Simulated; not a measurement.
Anti-La2O3-type Mg3Sb2 was calculated with LDA (plane waves, PAW).

Run with plane-wave cutoff 520 eV, 12×12×6 k mesh (along the axes of the cell as run), scalar-relativistic PAW data made under PBE.

Cell (relaxed at this level):

Space group P-3m1 (No. 164); a = 4.4984 Å, b = 4.4984 Å, c = 7.1153 Å, α = 90.00°, β = 90.00°, γ = 120.00°

```
atom  site  symmetry       x       y       z
----  ----  --------  ------  ------  ------
Mg      1a      -3m.  0.0000  0.0000  0.0000
Mg      2d       3m.  0.6667  0.3333  0.3677
Sb      2d       3m.  0.3333  0.6667  0.2246
```

Give the computed elastic constant C44, elastic constant C11, Young modulus, elastic constant C66, polycrystal shear modulus (Hill average), elastic constant C12, elastic constant C13 and elastic constant C33.


elastic constant C44: 18.4 GPa
elastic constant C11: 81.3 GPa
Young modulus: 54.2 GPa
elastic constant C66: 19.8 GPa
polycrystal shear modulus (Hill average): 20.7 GPa
elastic constant C12: 41.6 GPa
elastic constant C13: 24.4 GPa
elastic constant C33: 87.1 GPa

Elastic constants are with the ions relaxed.

Spin–orbit coupling is not included.

Computing time: about 24 core-minutes (a rough figure).
